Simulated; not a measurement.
**C4H10S2 (diethyl disulfide) at 6 levels**

We compute a comparison of 6 runs (HF/6-31G*, B3LYP/6-31G*, CAM-B3LYP/6-31G*, SVWN5/6-31G*, r2SCAN/6-31G*, wB97X/6-31G*) of C4H10S2 (diethyl disulfide). 

The calculation is run with an electronic-structure code.

49 further runs of the same task are left out: 49 set aside as unsound or not needed. Runs told in other sessions of the task aren't counted.

## Step 1: The structure to begin with

C4H10S2 has 16 atoms, charge 0, and is taken as a singlet. SMILES: `CCSSCC`. At this shape a bond of the SMILES string is far longer than usual.

Bond lengths: C1–C2 1.512 Å, C2–S3 1.816 Å, S3–S4 2.029 Å, S4–C5 1.816 Å, C5–C6 1.512 Å, C1–H7 1.094 Å, C1–H9 1.092 Å, C2–H10 1.092 Å, C2–H11 1.095 Å, C5–H12 1.092 Å, C5–H13 1.095 Å, C6–H14 1.092 Å, C6–H15 1.094 Å, C6–H16 1.092 Å. Some angles: C1–C2–S3 114.1°, C2–S3–S4 103.6°, S3–S4–C5 103.6°, S4–C5–C6 114.1°, C1–C2–H10 111.7°, C1–C2–H11 111.5°, S3–C2–H10 108.5°, S3–C2–H11 103.3°, C2–C1–H7 110.5°, C2–C1–H9 111.0°.

## Step 2: A single-point energy at HF/6-31G(d) (spherical functions) (run 1)

The input, input.yaml:

```yaml
crystal:
  periodic: [false, false, false]
  atoms:
    - {symbol: C, position_ang: [-2.338258, 2.173289, -1.325280]}
    - {symbol: C, position_ang: [-2.730698, 0.758499, -0.964620]}
    - {symbol: S, position_ang: [-1.696708, -0.517851, -1.739340]}
    - {symbol: S, position_ang: [0.132242, -0.216971, -0.913940]}
    - {symbol: C, position_ang: [0.078632, -1.197411, 0.613880]}
    - {symbol: C, position_ang: [-0.035828, -2.687761, 0.386920]}
    - {symbol: H, position_ang: [-2.995598, 2.891969, -0.827960]}
    - {symbol: H, position_ang: [-0.082750, 2.623330, -0.632640]}
    - {symbol: H, position_ang: [-2.402188, 2.333929, -2.403040]}
    - {symbol: H, position_ang: [-2.725888, 0.600479, 0.116130]}
    - {symbol: H, position_ang: [-3.737718, 0.518349, -1.321270]}
    - {symbol: H, position_ang: [-0.732688, -0.820191, 1.240350]}
    - {symbol: H, position_ang: [1.018412, -0.938731, 1.112750]}
    - {symbol: H, position_ang: [0.810712, -3.061051, -0.192290]}
    - {symbol: H, position_ang: [-0.064198, -3.219861, 1.341910]}
    - {symbol: H, position_ang: [-0.951968, -2.922251, -0.158720]}
basis:
  gaussian: {orbitals: 6-31G_st_-spherical.json}
hamiltonian: {xc: hf}
accuracy: high
output: {orbitals: {seedname: orbitals}}
```

The basis set 6-31G* is read from a file made from the Basis Set Exchange's data (not shown).

The run is started by

```bash
dft run input.yaml --threads 1 --pin off --max-ram 3480MiB --events-out events.jsonl --progress --plain --runs-dir runs
```

What it wrote:

```text
Warning: RAYON_NUM_THREADS=1 ignored (pool sized by the plan → 1); use --threads N
Functional definition: HF
  name "HF"
  exchange = exact_x
  correlation = 0
2817 factors; integrals over basis functions are off by at most 1.1e-8 eV
mean field evaluation 1: about -25904.9420 eV, gradient 2.8e1 eV
mean field evaluation 2: about -25904.9496 eV, gradient 2.8e1 eV
mean field evaluation 4: about -25907.7764 eV, gradient 5.0e0 eV
mean field evaluation 8: about -25907.8977 eV, gradient 1.7e-1 eV
mean field evaluation 16: about -25890.1997 eV, gradient 1.5e1 eV
mean field -25907.89798914 eV, -952.0976900967 hartree, gradient 5.8e-8 eV, S^2 0.000000; 0 other end points of the search recorded, 0 dependent functions left out
reference -25907.89798914 eV, -952.0976900967 hartree; 33, 33 occupied and 79, 79 virtual orbitals, 2817 factors
Total energy: -25907.89798914 eV, -952.0976900967 hartree
```

Wall time 9 s (1 thread of Arm Neoverse V1, shared host); peak memory 0.45 GiB.

## Step 3: A single-point energy at B3LYP/6-31G(d) (spherical functions) (run 2)

The input, in.yaml:

```yaml
crystal:
  periodic: [false, false, false]
  atoms:
    - {symbol: C, position_ang: [-2.338258, 2.173289, -1.325280]}
    - {symbol: C, position_ang: [-2.730698, 0.758499, -0.964620]}
    - {symbol: S, position_ang: [-1.696708, -0.517851, -1.739340]}
    - {symbol: S, position_ang: [0.132242, -0.216971, -0.913940]}
    - {symbol: C, position_ang: [0.078632, -1.197411, 0.613880]}
    - {symbol: C, position_ang: [-0.035828, -2.687761, 0.386920]}
    - {symbol: H, position_ang: [-2.995598, 2.891969, -0.827960]}
    - {symbol: H, position_ang: [-0.082750, 2.623330, -0.632640]}
    - {symbol: H, position_ang: [-2.402188, 2.333929, -2.403040]}
    - {symbol: H, position_ang: [-2.725888, 0.600479, 0.116130]}
    - {symbol: H, position_ang: [-3.737718, 0.518349, -1.321270]}
    - {symbol: H, position_ang: [-0.732688, -0.820191, 1.240350]}
    - {symbol: H, position_ang: [1.018412, -0.938731, 1.112750]}
    - {symbol: H, position_ang: [0.810712, -3.061051, -0.192290]}
    - {symbol: H, position_ang: [-0.064198, -3.219861, 1.341910]}
    - {symbol: H, position_ang: [-0.951968, -2.922251, -0.158720]}
basis:
  gaussian: {orbitals: 6-31G_st_-spherical.json}
hamiltonian: {xc: {name: B3LYP}}
accuracy: high
output: {orbitals: {seedname: orbitals}}
```

The basis set 6-31G* is read from a file made from the Basis Set Exchange's data (not shown).

The run is started by

```bash
dft run in.yaml --threads 1 --pin off --max-ram 3480MiB --events-out events.jsonl --progress --plain --runs-dir runs
```

What it wrote:

```text
Warning: RAYON_NUM_THREADS=1 ignored (pool sized by the plan → 1); use --threads N
Functional definition: B3LYP
  name "B3LYP"
  parameter a0 = 0.2
  parameter ax = 0.72
  parameter ac = 0.81
  exchange = (1 - a0 - ax)*slater_x + ax*b88_x + a0*exact_x
  correlation = (1 - ac)*vwn_rpa_c + ac*lyp_c
2817 factors; integrals over basis functions are off by at most 1.1e-8 eV
mean field evaluation 1: about -25964.7076 eV, gradient 6.6e1 eV
mean field evaluation 2: about -25946.3722 eV, gradient 9.4e1 eV
mean field evaluation 4: about -25975.7425 eV, gradient 1.8e1 eV
mean field evaluation 8: about -25977.3284 eV, gradient 1.6e0 eV
mean field evaluation 16: about -25977.3369 eV, gradient 3.5e-4 eV
mean field -25977.33689343 eV, -954.6495227623 hartree, gradient 2.7e-8 eV, S^2 0.000000; 0 other end points of the search recorded, 0 dependent functions left out
reference -25977.33693807 eV, -954.6495244026 hartree; 33, 33 occupied and 79, 79 virtual orbitals, 2817 factors
Total energy: -25977.33693807 eV, -954.6495244026 hartree
```

Run time: 22 s. Hardware: 1 thread of Arm Neoverse V1, shared host; peak memory 0.52 GiB.

## Step 4: The energy at CAM-B3LYP/6-31G(d) (spherical functions) (run 3)

The input, run.yaml:

```yaml
crystal:
  periodic: [false, false, false]
  atoms:
    - {symbol: C, position_ang: [-2.338258, 2.173289, -1.325280]}
    - {symbol: C, position_ang: [-2.730698, 0.758499, -0.964620]}
    - {symbol: S, position_ang: [-1.696708, -0.517851, -1.739340]}
    - {symbol: S, position_ang: [0.132242, -0.216971, -0.913940]}
    - {symbol: C, position_ang: [0.078632, -1.197411, 0.613880]}
    - {symbol: C, position_ang: [-0.035828, -2.687761, 0.386920]}
    - {symbol: H, position_ang: [-2.995598, 2.891969, -0.827960]}
    - {symbol: H, position_ang: [-0.082750, 2.623330, -0.632640]}
    - {symbol: H, position_ang: [-2.402188, 2.333929, -2.403040]}
    - {symbol: H, position_ang: [-2.725888, 0.600479, 0.116130]}
    - {symbol: H, position_ang: [-3.737718, 0.518349, -1.321270]}
    - {symbol: H, position_ang: [-0.732688, -0.820191, 1.240350]}
    - {symbol: H, position_ang: [1.018412, -0.938731, 1.112750]}
    - {symbol: H, position_ang: [0.810712, -3.061051, -0.192290]}
    - {symbol: H, position_ang: [-0.064198, -3.219861, 1.341910]}
    - {symbol: H, position_ang: [-0.951968, -2.922251, -0.158720]}
basis:
  gaussian: {orbitals: 6-31G_st_-spherical.json}
accuracy: high
hamiltonian: {xc: {name: CAM-B3LYP}}
output: {orbitals: {seedname: orbitals}}
```

The basis set 6-31G* is read from a file made from the Basis Set Exchange's data (not shown).

The run is started by

```bash
dft run run.yaml --threads 1 --pin off --max-ram 3480MiB --events-out events.jsonl --progress --plain --runs-dir runs
```

What it wrote:

```text
Warning: RAYON_NUM_THREADS=1 ignored (pool sized by the plan → 1); use --threads N
Functional definition: CAM-B3LYP
  name "CAM-B3LYP"
  parameter alpha = 0.19
  parameter beta = 0.46
  parameter omega = 0.33/bohr
[... 1 set-up line as earlier in the session ...]
  exchange = (1 - alpha - beta)*b88_x + beta*b88_x_sr(omega) + alpha*exact_x + beta*exact_x_lr(omega)
  correlation = (1 - ac)*vwn5_c + ac*lyp_c
2817 factors; integrals over basis functions are off by at most 1.1e-8 eV
593 factors; integrals over basis functions are off by at most 2.3e-9 eV
mean field evaluation 1: about -25966.9942 eV, gradient 4.8e1 eV
mean field evaluation 2: about -25962.7286 eV, gradient 5.7e1 eV
mean field evaluation 4: about -25973.3271 eV, gradient 4.6e0 eV
mean field evaluation 8: about -25973.7191 eV, gradient 4.3e-1 eV
mean field evaluation 16: about -25973.7199 eV, gradient 3.0e-4 eV
mean field -25973.71989053 eV, -954.5166003572 hartree, gradient 4.5e-8 eV, S^2 0.000000; 0 other end points of the search recorded, 0 dependent functions left out
reference -25973.71991219 eV, -954.5166011533 hartree; 33, 33 occupied and 79, 79 virtual orbitals, 2817 factors
Total energy: -25973.71991219 eV, -954.5166011533 hartree
```

It took 24 s on 1 thread of Arm Neoverse V1, shared host; peak memory 0.6 GiB.

Runs 4 to 5 aren't shown in full; the table further down has their settings and results.

## Step 5: The energy at wB97X/6-31G(d) (spherical functions) (run 6)

The input, molecule.yaml:

```yaml
crystal:
  periodic: [false, false, false]
  atoms:
    - {symbol: C, position_ang: [-2.338258, 2.173289, -1.325280]}
    - {symbol: C, position_ang: [-2.730698, 0.758499, -0.964620]}
    - {symbol: S, position_ang: [-1.696708, -0.517851, -1.739340]}
    - {symbol: S, position_ang: [0.132242, -0.216971, -0.913940]}
    - {symbol: C, position_ang: [0.078632, -1.197411, 0.613880]}
    - {symbol: C, position_ang: [-0.035828, -2.687761, 0.386920]}
    - {symbol: H, position_ang: [-2.995598, 2.891969, -0.827960]}
    - {symbol: H, position_ang: [-0.082750, 2.623330, -0.632640]}
    - {symbol: H, position_ang: [-2.402188, 2.333929, -2.403040]}
    - {symbol: H, position_ang: [-2.725888, 0.600479, 0.116130]}
    - {symbol: H, position_ang: [-3.737718, 0.518349, -1.321270]}
    - {symbol: H, position_ang: [-0.732688, -0.820191, 1.240350]}
    - {symbol: H, position_ang: [1.018412, -0.938731, 1.112750]}
    - {symbol: H, position_ang: [0.810712, -3.061051, -0.192290]}
    - {symbol: H, position_ang: [-0.064198, -3.219861, 1.341910]}
    - {symbol: H, position_ang: [-0.951968, -2.922251, -0.158720]}
basis:
  gaussian:
    orbitals: 6-31G_st_-spherical.json
accuracy: high
output: {orbitals: {seedname: orbitals}}
hamiltonian:
  xc: {name: wB97X}
```

The basis set 6-31G* is read from a file made from the Basis Set Exchange's data (not shown).

The run is started by

```bash
dft run molecule.yaml --threads 1 --pin off --max-ram 3480MiB --events-out events.jsonl --progress --plain --runs-dir runs
```

What it wrote, shortened:

```text
Warning: RAYON_NUM_THREADS=1 ignored (pool sized by the plan → 1); use --threads N
Functional definition: wB97X
  name "wB97X"
[...]
      + exact_x_lr(omega)
[...]
      + integral(e_c_pw_opposite_spin*poly(b97_u_opposite, 1, cos1, cos2, cos3, cos4))
2817 factors; integrals over basis functions are off by at most 1.1e-8 eV
504 factors; integrals over basis functions are off by at most 2.4e-9 eV
[...]
mean field -25974.66539906 eV, -954.5513471551 hartree, gradient 3.8e-8 eV, S^2 0.000000; 0 other end points of the search recorded, 0 dependent functions left out
reference -25974.66539616 eV, -954.5513470482 hartree; 33, 33 occupied and 79, 79 virtual orbitals, 2817 factors
Total energy: -25974.66539616 eV, -954.5513470482 hartree
```

Run time: 69 s. Hardware: 1 thread of Arm Neoverse V1, shared host; peak memory 0.88 GiB.

## Step 6: The series

```csv
run,level,energy (Eh),HOMO energy (eV),LUMO energy (eV),HOMO–LUMO gap (eV),wall time
1,HF/6-31G* (spherical functions),-952.097690,-8.29,0.89,9.19,9 s
2,B3LYP/6-31G* (spherical functions),-954.649524,-6.05,-2.70,3.35,22 s
3,CAM-B3LYP/6-31G* (spherical functions),-954.516601,-7.46,-1.43,6.03,24 s
4,SVWN5/6-31G* (spherical functions),-950.371119,-5.30,-3.24,2.06,11 s
5,r2SCAN/6-31G* (spherical functions),-954.456617,-5.48,-3.27,2.21,33 s
6,wB97X/6-31G* (spherical functions),-954.551347,-8.46,-0.52,7.93,69 s
```

## Step 7: Outcome

| quantity | value |
| --- | --- |
| run 6: total energy | -954.55135 Eh |
| run 6: HOMO energy | -8.46 eV |
| run 6: LUMO energy | -0.52 eV |
| run 6: HOMO–LUMO gap | 7.93 eV |

**Reading.** The HOMO–LUMO gap runs from 2.06 eV (SVWN5/6-31G*) to 9.19 eV (HF/6-31G*). Exact exchange widens orbital gaps. Totals of different functionals can't be ranked against each other. In all runs a closed-shell determinant meets a far-stretched bond; if it breaks into open shells, such a determinant describes it badly, and no broken-symmetry solution was shown. All runs together took 2.8 min, the longest 69 s.
